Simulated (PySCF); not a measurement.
CCl4, charge -1, doublet, at the geometry of the source list (a state made from the parent by changing its charge; the spin is typed, not shown lowest) (in this run its highest filled SCF level lies above zero, so its values depend strongly on the basis, on diffuse functions most of all). Base run: B3LYP/def2-SV(P) in PySCF.

Input for PySCF:
```python
from pyscf import gto, scf, dft

mol = gto.M(
    atom='''
Cl    1.34770000   -1.14200000   -0.09100000
C     0.00000000    0.00000000    0.00000000
Cl    0.62720000    1.65390000   -0.00550000
Cl   -1.06420000   -0.23160000   -1.39380000
Cl   -0.91080000   -0.28030000    1.49020000
''',
    basis='def2-sv(p)',
    charge=-1,
    spin=1,
    verbose=4,
)

mf = dft.UKS(mol)
mf.xc = 'b3lyp'
mf.kernel()
```

Each row names what was changed in the base input (with any setting that the change needs).

```
change                                     ΔE vs base (mEh)  grid points  electrons on the grid
-----------------------------------------  ----------------  -----------  ---------------------
base                                                  0.000        89640               75.00000
grids.level = 0                                       190.3         7584               74.96737
grids.atom_grid = (50, 194)                          -0.048        31776               75.00003
grids.radi_method = mura_knowles                      0.000        83376               75.00000
grids.atom_grid = (30, 110)                          -0.106        12144               74.99998
grids.level = 4                                      -0.002       143368               75.00000
grids.radi_method = delley                            0.001        92712               75.00000
grids.prune = dft.gen_grid.treutler_prune             0.000        86128               75.00000
grids.radi_method = gauss_chebyshev                   0.000        87736               75.00000
grids.level = 5                                      -0.002       215176               75.00000
grids.level = 7                                      -0.002       427888               75.00000
```

Open shells are given as the SCF converged; they aren't shown to be the lowest states, and a large step between rows can be another state.
